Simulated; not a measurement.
# C3H5Cl: rigid scan of one bond length from a Python script

How does the energy of C3H5Cl change as one bond is stretched? A script is to give a rigid scan of one bond length; the system is C3H5Cl. SMILES: C=C(C)Cl.

All numbers are computed with an electronic-structure code, driven from Python. Level of theory: CAM-B3LYP/6-31G*.

## (1) Starting point

Bond lengths: C1–C2 1.296 Å, C2–C3 1.471 Å, C2–Cl4 1.698 Å, C1–H5 1.145 Å, C1–H6 1.093 Å, C3–H7 1.060 Å, C3–H8 1.139 Å, C3–H9 1.159 Å. Angles: C1–C2–C3 123.7°, C1–C2–Cl4 121.3°, C3–C2–Cl4 114.9°, C2–C1–H5 120.4°, C2–C1–H6 126.2°, H5–C1–H6 113.1°, C2–C3–H7 114.2°, C2–C3–H8 110.4°, C2–C3–H9 112.6°, H7–C3–H8 109.2°, H7–C3–H9 106.0°, H8–C3–H9 103.9°.

The script holds or builds the structure itself.

## (2) Script

Contents of scan.py:

```python
"""Stretching a bond of C3H5Cl, the rest held rigid."""

import dft as az
from ase import Atoms
import numpy as np


def main() -> None:
    atoms = Atoms(["C", "C", "C", "Cl", "H", "H", "H", "H", "H"], positions=[
        [-0.1843, 1.2511, -0.4596],
        [-0.2155, -0.0442, -0.4445],
        [0.2851, -0.8595, 0.6729],
        [-0.755, -0.9296, -1.7892],
        [-0.6292, 1.8317, -1.3406],
        [0.1481, 1.899, 0.3559],
        [-0.4407, -1.5019, 1.1015],
        [1.1835, -1.4773, 0.3426],
        [0.6963, -0.2156, 1.5439],
    ])
    system = az.Crystal.molecule_from_ase(atoms)

    symbols = [site.symbol for site in system.cartesian_sites]
    start = np.array([site.position_ang for site in system.cartesian_sites])
    axis = (start[8] - start[2]) / np.linalg.norm(start[8] - start[2])
    moving = [8]
    lengths, energies = [1.02, 1.066, 1.112, 1.159, 1.205, 1.251, 1.298, 1.367], []
    for length in lengths:
        xyz = start.copy()
        xyz[moving] += (length - np.linalg.norm(start[8] - start[2])) * axis
        point = az.Crystal.molecule()
        for symbol, place in zip(symbols, xyz):
            point = point.atom(symbol, place.tolist())
        setup = point.calculation().basis(gaussian="6-31G*").functional("CAM-B3LYP")
        summary = setup.run(threads=1, pin="off").report
        energies.append(summary["free_energy_ev"])
        print(f"r = {length:6.3f} A  E = {energies[-1]:.5f} eV  <S^2> = {abs(summary['mean_field']['state']['spin_squared']):.3f}")

    # quartic fit about the minimum
    fit = np.polynomial.Polynomial.fit(lengths, np.array(energies) - min(energies), 4).convert()
    roots = [r.real for r in fit.deriv().roots() if abs(r.imag) < 1e-9 and fit.deriv(2)(r.real) > 0]
    r_e = min(roots, key=lambda r: abs(r - lengths[int(np.argmin(energies))]))
    print(f"minimum of the fit at {r_e:.4f} A, force constant {fit.deriv(2)(r_e):.2f} eV/A^2")


if __name__ == "__main__":
    main()
```

## (3) The calls as engine input

The engine receives this input (first run):

```yaml
crystal:
  periodic: [false, false, false]
  atoms:
    - { symbol: C, position_ang: [-0.1843, 1.2511, -0.4596] }
    - { symbol: C, position_ang: [-0.2155, -0.0442, -0.4445] }
    - { symbol: C, position_ang: [0.2851, -0.8595, 0.6729] }
    - { symbol: Cl, position_ang: [-0.755, -0.9296, -1.7892] }
    - { symbol: H, position_ang: [-0.6292, 1.8317, -1.3406] }
    - { symbol: H, position_ang: [0.1481, 1.899, 0.3559] }
    - { symbol: H, position_ang: [-0.4407, -1.5019, 1.1015] }
    - { symbol: H, position_ang: [1.1835, -1.4773, 0.3426] }
    - { symbol: H, position_ang: [0.6471120602515134, -0.29262362452346935, 1.4397105653673834] }
basis:
  gaussian:
    orbitals: "6-31G*"
hamiltonian:
  xc: cam_b3lyp
```

## (4) Launch

On the command line:

```bash
> python scan.py
```

The program printed:

```text
r =  1.020 A  E = -15712.26261 eV  <S^2> = 0.000
r =  1.066 A  E = -15712.35649 eV  <S^2> = 0.000
r =  1.112 A  E = -15712.36611 eV  <S^2> = 0.000
r =  1.159 A  E = -15712.30924 eV  <S^2> = 0.000
r =  1.205 A  E = -15712.20391 eV  <S^2> = 0.000
r =  1.251 A  E = -15712.06158 eV  <S^2> = 0.000
r =  1.298 A  E = -15711.88777 eV  <S^2> = 0.000
r =  1.367 A  E = -15711.59669 eV  <S^2> = 0.000
minimum of the fit at 1.0949 A, force constant 33.73 eV/A^2
```

It took 16 s on 1 thread of Arm Neoverse V2, shared host; peak memory 0.22 GiB.

## (5) Inputs of later runs

The engine's inputs for some of the other runs:

Run 3, against run 1:

```diff
@@ -12 +12 @@
-    - { symbol: H, position_ang: [0.6471120602515134, -0.29262362452346935, 1.4397105653673834] }
+    - { symbol: H, position_ang: [0.6797641284310616, -0.24149359850009597, 1.5088738712632652] }
```

Run 4, against run 1:

```diff
@@ -12 +12 @@
-    - { symbol: H, position_ang: [0.6471120602515134, -0.29262362452346935, 1.4397105653673834] }
+    - { symbol: H, position_ang: [0.696445076305396, -0.21537282433598134, 1.5442072992752915] }
```

Run 8, against run 1:

```diff
@@ -12 +12 @@
-    - { symbol: H, position_ang: [0.6471120602515134, -0.29262362452346935, 1.4397105653673834] }
+    - { symbol: H, position_ang: [0.7702671434939399, -0.09977450463096336, 1.700576512605111] }
```

## (6) What each run gave

One row for each of the 8 runs:

```tsv
run	distance (Å)	energy from run 3 (eV)	SCF cycles	CPU time (s)
1	1.02	0.1035	16	2
2	1.07	0.0096	16	2
3	1.11	0.0000	16	1.9
4	1.16	0.0569	16	1.9
5	1.21	0.1622	16	2
6	1.25	0.3045	16	2
7	1.30	0.4783	17	2
8	1.37	0.7694	17	2
```

## (7) Summary of results

```
                        quantity     value
bond length at the fit's minimum  1.0949 Å
                   runs compared         8
                 range of energy  0.769 eV
      lowest point, distance (Å)      1.11
```

The curve has its lowest point inside the range, at 1.11. The ends stand 0.104 and 0.769 eV above it. The distance scanned is the script's pair 2, 8. What to keep in mind:
- The rest of the molecule is held rigid at a force-field or estimated start geometry, and the basis set is modest; single-reference methods fail as a bond breaks.
- The orbitals are restricted, so S² is zero by construction.
